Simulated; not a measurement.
Final energies of acetylene in kcal/mol relative to the state "singlet", each level at its own relaxed geometry (unnamed code in def2-TZVP; open shells unrestricted; singlets unrestricted at PBE, unrestricted at r2SCAN, unrestricted at B3LYP (VWN5), unrestricted at PBE0). A star marks a level that ends at another structure (bonds, symmetry or shape) than PBE0. Multiplicity 5 is not shown (unconverged, doubtful, dissociated or too high). An optimiser finds the nearest stationary point, so a lower structure may exist.

The multiplicity alone is fixed; the levels may sit in different spatial states of the open shells.

The structure taken as zero, at PBE0/def2-TZVP:

```xyz
4

C     -0.5599     0.0724    -0.1986
C      0.5599    -0.0724     0.1986
H     -1.5560     0.2012    -0.5520
H      1.5560    -0.2012     0.5519
```
Charge 0, spin multiplicity 1.

```json
[
 {"state": "singlet", "ends at PBE0 as": "bonds of the start (D∞h)", "PBE": "0.0", "r2SCAN": "0.0", "B3LYP (VWN5)": "0.0", "PBE0": "0.0"},
 {"state": "triplet", "ends at PBE0 as": "bonds of the start (C2h)", "PBE": "85.9*", "r2SCAN": "88.9", "B3LYP (VWN5)": "94.9", "PBE0": "?"}
]
```

Problem. Estimate the withheld PBE0 energies.

Solution. 
- triplet, PBE0: 92.0

* triplet, PBE: same bonds (C2v); against PBE0: another conformation, H–C–C–H torsions 0° against 180°.
